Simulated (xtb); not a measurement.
Here is a job for xtb: SH⁺ set to no unpaired electrons, though its ground state is a triplet.
```
$ xtb mol.xyz --gfn 0 --chrg 1 --uhf 0 --json

# file mol.xyz
2

S     -0.00000000    -0.00000000    -0.07826331
H      0.00000000     0.00000000     1.25221295
```

Problem. Give the partial charges in atom order at the level GFN0-xTB run with xtb 6.7.1.

Solution. S1 0.60, H2 0.40

Problem. Predict the HOMO-LUMO gap from GFN0-xTB.

Solution. 0.00 eV. The top two electrons are spread evenly over a degenerate π pair, so the levels counted as HOMO and LUMO are the two halves of that pair. This isn't an excitation gap.

Problem. Predict the total energy from GFN0-xTB.

Solution. -1.8065 Eh
